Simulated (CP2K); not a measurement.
**B2H4F− (SMILES B[BH2-]F): GFN2-xTB**

What is the vertical electron affinity of B2H4F− at GFN2-xTB? 

Program for the calculation: CP2K 2026.2.

## Step 1: The system as given

B2H4F− has 7 atoms, charge -1, and is taken as a singlet. SMILES: `B[BH2-]F`. Geometry: relaxed at GFN2-xTB.

Bond lengths: B1–B2 1.681 Å, B2–F3 1.482 Å, B1–H4 1.198 Å, B1–H5 1.194 Å, B2–H6 1.236 Å, B2–H7 1.237 Å. Angles: B1–B2–F3 115.0°, B1–B2–H6 111.7°, B1–B2–H7 111.6°, F3–B2–H6 105.7°, F3–B2–H7 105.6°, B2–B1–H4 120.9°, B2–B1–H5 127.4°, H6–B2–H7 106.6°, H4–B1–H5 111.7°.

## Step 2: Energy and gradient at GFN2-xTB

Input file molecule.pdb:

```
HETATM    1 B    MOL A   1      -0.557  -0.547  -0.607  1.00  0.00           B
HETATM    2 B    MOL A   1       0.369   0.392   0.435  1.00  0.00           B
HETATM    3 F    MOL A   1       1.834   0.217   0.299  1.00  0.00           F
HETATM    4 H    MOL A   1      -1.753  -0.488  -0.589  1.00  0.00           H
HETATM    5 H    MOL A   1      -0.165  -1.324  -1.424  1.00  0.00           H
HETATM    6 H    MOL A   1       0.112   0.150   1.619  1.00  0.00           H
HETATM    7 H    MOL A   1       0.161   1.600   0.267  1.00  0.00           H
END
```

Input file calc.inp:

```
&GLOBAL
   PROJECT calc
   RUN_TYPE ENERGY_FORCE
   PRINT_LEVEL MEDIUM
&END GLOBAL

&FORCE_EVAL
   METHOD QUICKSTEP
   &DFT
      CHARGE -1
      &QS
         METHOD XTB
         EPS_DEFAULT 1.0E-10
         &XTB
            GFN_TYPE TBLITE
            &TBLITE
               METHOD GFN2
            &END TBLITE
            CHECK_ATOMIC_CHARGES F
         &END XTB
      &END QS
      &POISSON
         PERIODIC NONE
         POISSON_SOLVER ANALYTIC
      &END POISSON
      &SCF
         SCF_GUESS ATOMIC
         EPS_SCF 1.0E-07
         MAX_SCF 150
         ADDED_MOS 4
         &DIAGONALIZATION
            ALGORITHM STANDARD
         &END DIAGONALIZATION
         &MIXING
            METHOD DIRECT_P_MIXING
            ALPHA 0.4
         &END MIXING
         &SMEAR ON
            METHOD FERMI_DIRAC
            ELECTRONIC_TEMPERATURE [K] 300
         &END SMEAR
      &END SCF
      &PRINT
         &MOMENTS
            PERIODIC F
            REFERENCE COM
            MAX_MOMENT 1
         &END MOMENTS
         &MO ON
            ENERGIES T
            OCCUPATION_NUMBERS T
            NDIGITS 6
            &EACH
               QS_SCF 0
            &END EACH
            ADD_LAST NUMERIC
         &END MO
         &HIRSHFELD OFF
         &END HIRSHFELD
      &END PRINT
   &END DFT
   &SUBSYS
      &CELL
         ABC 13.6 12.9 13
         PERIODIC NONE
      &END CELL
      &TOPOLOGY
         COORD_FILE_NAME molecule.pdb
         COORD_FILE_FORMAT PDB
         CONN_FILE_FORMAT OFF
         &CENTER_COORDINATES
         &END CENTER_COORDINATES
      &END TOPOLOGY
   &END SUBSYS
   &PRINT
      &FORCES ON
      &END FORCES
   &END PRINT
&END FORCE_EVAL
```

Run with:

```sh
$ OMP_NUM_THREADS=1 cp2k.psmp -i calc.inp -o calc.out
```

Log:

```text
CP2K| version string:                                       CP2K version 2026.2
[...]
 GLOBAL| Method name                                                        CP2K
[...]
 GLOBAL| Run type                                                   ENERGY_FORCE
[...]
                             - Atoms:                                          7
[...]
                             - Spherical basis functions:                     16
[...]
 Number of electrons:                                                         18
[...]
  *** SCF run converged in    14 steps ***
[...]
  Fermi energy:                                                -0.06619760143100
[...]
 TB_DIPOLE| Moment [Debye]          0.47326509      -0.54380071      -0.55743321
 TB_DIPOLE| Derivative [a.u.]       0.00000000       0.00000000       0.00000000
[...]
 ENERGY| Total FORCE_EVAL ( QS ) energy [hartree]             -9.448710667678000
 FORCES| Atomic forces [hartree/bohr]
 FORCES|   Atom     x               y               z               |f|
 FORCES|      1 -3.34153702E-04 -1.12537076E-04 -3.45491089E-05   3.54283687E-04
 FORCES|      2  1.73525313E-04  3.86246376E-04 -2.12535398E-04   4.73781165E-04
 FORCES|      3 -3.51630116E-04  6.37233527E-05  1.47739628E-04   3.86692904E-04
 FORCES|      4  4.05314858E-04 -8.02950142E-05 -8.11704285E-05   4.21089138E-04
 FORCES|      5 -1.35184827E-04  1.41886501E-04  1.08965192E-04   2.24232312E-04
 FORCES|      6  1.14059526E-04 -5.16488120E-05  3.66939400E-05   1.30474597E-04
 FORCES|      7  1.28068948E-04 -3.47375328E-04  3.48561753E-05   3.71868561E-04
 FORCES| Sum    -1.01400008E-16 -1.64798730E-17  4.13148790E-17
 FORCES| Total atomic force                                       1.10726994E-16
[...]
```

It took 0.26 s on 1 thread of Arm Neoverse V1, shared host.

## Step 3: Doublet [B2H4F]2− at the same level

molecule.pdb is that of step 2.

Input file qs.inp:

```
&GLOBAL
  PROJECT_NAME qs
  RUN_TYPE ENERGY_FORCE
  PRINT_LEVEL MEDIUM
&END GLOBAL
&FORCE_EVAL
  METHOD Quickstep
  &DFT
    CHARGE -2
    MULTIPLICITY 2
    UKS T
    &QS
      METHOD XTB
      EPS_DEFAULT 1.0E-10
      &XTB
        GFN_TYPE TBLITE
        &TBLITE
          METHOD GFN2
        &END TBLITE
        CHECK_ATOMIC_CHARGES F
      &END XTB
    &END QS
    &POISSON
      PERIODIC NONE
      POISSON_SOLVER ANALYTIC
    &END POISSON
    &SCF
      SCF_GUESS ATOMIC
      EPS_SCF 1.0E-07
      MAX_SCF 150
      ADDED_MOS 8
      &DIAGONALIZATION
        ALGORITHM STANDARD
      &END DIAGONALIZATION
      &MIXING
        METHOD DIRECT_P_MIXING
        ALPHA 0.4
      &END MIXING
    &END SCF
    &PRINT
      &MOMENTS
        PERIODIC F
        REFERENCE COM
        MAX_MOMENT 1
      &END MOMENTS
      &MO ON
        ENERGIES T
        OCCUPATION_NUMBERS T
        NDIGITS 6
        &EACH
          QS_SCF 0
        &END EACH
        ADD_LAST NUMERIC
      &END MO
      &HIRSHFELD OFF
      &END HIRSHFELD
    &END PRINT
  &END DFT
  &SUBSYS
    &CELL
      ABC [angstrom] 13.6 12.9 13
      PERIODIC NONE
    &END CELL
    &TOPOLOGY
      COORD_FILE_NAME molecule.pdb
      COORD_FILE_FORMAT PDB
      CONN_FILE_FORMAT OFF
      &CENTER_COORDINATES
      &END CENTER_COORDINATES
    &END TOPOLOGY
  &END SUBSYS
  &PRINT
    &FORCES ON
    &END FORCES
  &END PRINT
&END FORCE_EVAL
```

Run with:

```sh
$ OMP_NUM_THREADS=1 cp2k.psmp -i qs.inp > qs.out 2>&1
```

Log:

```text
CP2K| version string:                                       CP2K version 2026.2
[...]
 GLOBAL| Method name                                                        CP2K
[...]
 GLOBAL| Run type                                                   ENERGY_FORCE
[...]
 *** WARNING in qs_environment.F:2191 :: More ADDED_MOs requested for beta ***
 *** spin than available.                                                  ***
[...]
                             - Atoms:                                          7
[...]
                             - Spherical basis functions:                     16
[...]
 Number of electrons:                                                         10
[...]
  *** SCF run converged in    14 steps ***
[...]
  Fermi energy:                                                 0.30045148066863
[...]
 TB_DIPOLE| Moment [Debye]          5.67301870       0.70052800       0.97023870
 TB_DIPOLE| Derivative [a.u.]       0.00000000       0.00000000       0.00000000
[...]
 ENERGY| Total FORCE_EVAL ( QS ) energy [hartree]             -9.327448044047642
 FORCES| Atomic forces [hartree/bohr]
 FORCES|   Atom     x               y               z               |f|
 FORCES|      1  2.02360017E-02  1.28794682E-02  1.45828571E-02   2.80719822E-02
 FORCES|      2 -1.76687944E-02 -2.45247013E-02 -2.74748942E-02   4.08474856E-02
 FORCES|      3  2.30064997E-02  1.83541725E-03  2.89085977E-03   2.32599410E-02
 FORCES|      4 -3.82472704E-02 -1.38922098E-04 -1.58196052E-03   3.82802246E-02
 FORCES|      5  9.39152550E-03 -2.44016455E-02 -2.57602694E-02   3.67046664E-02
 FORCES|      6  1.16590236E-03  3.15815995E-03  3.18444963E-02   3.20219495E-02
 FORCES|      7  2.11613553E-03  3.11922236E-02  5.49891093E-03   3.17438319E-02
 FORCES| Sum    -3.29597460E-17 -2.42861287E-17  7.19910243E-17
 FORCES| Total atomic force                                       8.28182859E-17
[...]
```

Run time: 0.3 s. Hardware: 1 thread of Arm Neoverse V1, shared host.

## Step 4: Outcome

At GFN2-xTB:

| quantity | value |
| --- | --- |
| singlet B2H4F−: total energy | -9.44871 Eh |
| singlet B2H4F−: HOMO energy | -3.47 eV |
| singlet B2H4F−: LUMO energy | -0.91 eV |
| singlet B2H4F−: HOMO–LUMO gap | 2.57 eV |
| singlet B2H4F−: largest force on an atom | 0.024 eV/Å |
| doublet [B2H4F]2−: total energy | -9.32745 Eh |
| doublet [B2H4F]2−: HOMO energy (highest over α and β) | 7.58 eV |
| doublet [B2H4F]2−: LUMO energy (lowest over α and β) | 8.78 eV |
| doublet [B2H4F]2−: largest force on an atom | 2.100 eV/Å |
| vertical electron affinity (to the doublet dianion) | -3.300 eV |

**Reading.** The dianion lies 3.30 eV (318 kJ/mol) above the anion: the electron isn't bound at this level. The HOMO (doublet [B2H4F]2−) lies at positive energy, 7.58 eV: the electron is unbound at this level or held by a compact basis; values depend on the basis.
